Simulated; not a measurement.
Start from `NC(N)(F)F` and change one atom or group to get `COC(N)(F)F`.

PBE0-D4/def2-TZVP geometries, multiplicity 1. Each molecule was computed in one conformer, which needn't be the lowest.

```tsv
property	`NC(N)(F)F`
LUMO energy (B3LYP/def2-TZVPP) / eV	0.65
HOMO energy (PBE0/def2-TZVPP) / eV	-8.19
size of the dipole moment (B3LYP/def2-TZVPP) / D	1.39
size of the dipole moment (PBE/def2-TZVPP) / D	1.32
size of the dipole moment (ωB97M-V/def2-TZVPP) / D	1.36
HOMO–LUMO gap (PBE/def2-TZVPP) / eV	6.78
```

(1) What does the change do to each property? (Estimate.)

Results:

(1) Computed: 
```tsv
property	`COC(N)(F)F`	shift
LUMO energy (B3LYP/def2-TZVPP) / eV	0.80	0.15
HOMO energy (PBE0/def2-TZVPP) / eV	-8.37	-0.18
size of the dipole moment (B3LYP/def2-TZVPP) / D	2.24	0.85
size of the dipole moment (PBE/def2-TZVPP) / D	2.15	0.83
size of the dipole moment (ωB97M-V/def2-TZVPP) / D	2.24	0.88
HOMO–LUMO gap (PBE/def2-TZVPP) / eV	7.10	0.32
```

With PBE0 the HOMO falls by 0.18 eV and the LUMO rises by 0.14 eV, so the gap widens by about 0.32 eV. PBE moves the HOMO by -0.19 eV and ωB97M-V by -0.18 eV. Dipoles are sizes alone; their direction can turn.

B3LYP here is the variant with VWN-RPA as its local correlation; programs differ in this.

Positive LUMOs are unbound, so they and the gaps depend on the basis.

Wall times of runs on species here (9 to 11 atoms): PBE0-D4/def2-TZVPP single point (2 runs), 1.2 to 2.9 s each on 2 to 4 threads; B97M-V/def2-TZVPP single point, 3.3 s on 2 threads; PBE0-D4/def2-TZVP relaxation (2 runs), 9.5 to 26 s each on 2 to 4 threads; PBE0-D4/def2-TZVP vibrational analysis, 53 s on 2 threads. They ran on AMD EPYC 9B45 or Intel Xeon Platinum 8259CL. The hosts were shared with other jobs. The program was a development build.
